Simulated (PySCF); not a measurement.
## Telling isomers of C₅H₇N apart by NMR

Computed data (PySCF 2.14): couplings computed with B3LYP/pcJ-1 (spin–dipole term left out of most H,H and C,H couplings), geometry from GFN2-xTB, σ from GIAO-PBE0/pcSseg-1. Non-relativistic Hamiltonian, one computed conformer, in vacuum, equivalent nuclei averaged.

δ = σ(ref) − σ, references computed at the same level: TMS for $^{1}$H, $^{13}$C. Multiplet labels drop J under 1 Hz and among equivalent protons, and merge close values. Unscaled 3J(H,H) run several per cent high. Vicinal couplings that depend on rotamer populations or ring flexing (ring, CH–CH, X–H and H–F types) are those of the one conformer. Shifts are as computed. Against solution values, carbons near 30 ppm lie about +3 ppm off and those near 130 ppm about +5 ppm. Of 1211 compounds with measured shifts, 218 miss one by over three times the rms of a fit or turn the order of signals round; such compounds aren't used in these exercises. OH and NH positions are gas-phase values without hydrogen bonding to other molecules.

(1) Tabulate the signals of `C=C[C@@H](C)C#N`, `C=C(C)CC#N`, `[H]/N=C/[C@]12C[C@H]1C2` and their relative energies.

(2) What is the quickest way to tell C=C[C@@H](C)C#N from C=C(C)CC#N?

(3) What is the quickest way to tell C=C[C@@H](C)C#N from [H]/N=C/[C@]12C[C@H]1C2?

(4) What is the quickest way to tell C=C(C)CC#N from [H]/N=C/[C@]12C[C@H]1C2?

## Answers

(1) 
```tsv
SMILES	carbon types	δC	δH	E rel. (kcal/mol)
C=C[C@@H](C)C#N	1×C 2×CH 1×CH2 1×CH3	145.7, 125.1, 124.9, 32.4, 22.8	6.03 (dt, 1H), 5.51 (d, 1H), 5.48 (d, 1H), 2.90 (dq, 1H), 1.41 (d, 3H)	3.3
C=C(C)CC#N	2×C 2×CH2 1×CH3	146.1, 122.6, 122.0, 27.8, 24.6	5.35 (q, 1H), 5.28 (sext, 1H), 2.90 (d, 2H), 2.08 (t, 3H)	0.0
[H]/N=C/[C@]12C[C@H]1C2	1×C 2×CH 2×CH2	172.5, 35.0, 21.2, 17.0	10.69 (br s, 1H), 8.80 (s, 1H), 2.19 (tt, 1H), 2.02 (m, 2H), 0.83 (m, 2H)	34.6
```

Energies are electronic energies at PBE0/pcSseg-1 on these geometries, without zero-point or thermal terms, each for the one conformer computed, which needn't be the lowest.

(2) Both give the same number of carbon signals, but DEPT or the intensities differ. The first has an alkene CH at 145.7 ppm, the second an allylic sp3 CH2 at 27.8 ppm. Their most deshielded carbons lie at 145.7 and 146.1 ppm. In the proton spectra the most deshielded non-exchanging signals are 6.03 (dt, J = 17.5, 11.0 Hz, 1H) and 5.35 (q, J = 1.9 Hz, 1H).

(3) Count the carbon signals: 5 against 4. The first has a nitrile carbon (C) at 125.1 ppm, the second a three-membered-ring carbon (CH2) at 35.0 ppm. Their most deshielded carbons lie at 145.7 and 172.5 ppm. In the proton spectra the most deshielded non-exchanging signals are 6.03 (dt, J = 17.5, 11.0 Hz, 1H) and 8.80 (s, 1H).

(4) Count the carbon signals: 5 against 4. The first has a fully substituted alkene carbon (C) at 146.1 ppm, the second a C=N carbon (CH) at 172.5 ppm. In the proton spectra the most deshielded non-exchanging signals are 5.35 (q, J = 1.9 Hz, 1H) and 8.80 (s, 1H).

Wall-clock times with 13 atoms in the input: PBE0/pcSseg-1 NMR shielding (3 runs), 11 to 17 s each; B3LYP/pcJ-1 indirect spin-spin coupling (3 runs), 29 to 54 s each. They ran on one thread (processor not recorded). Each time covers all that its run computed.
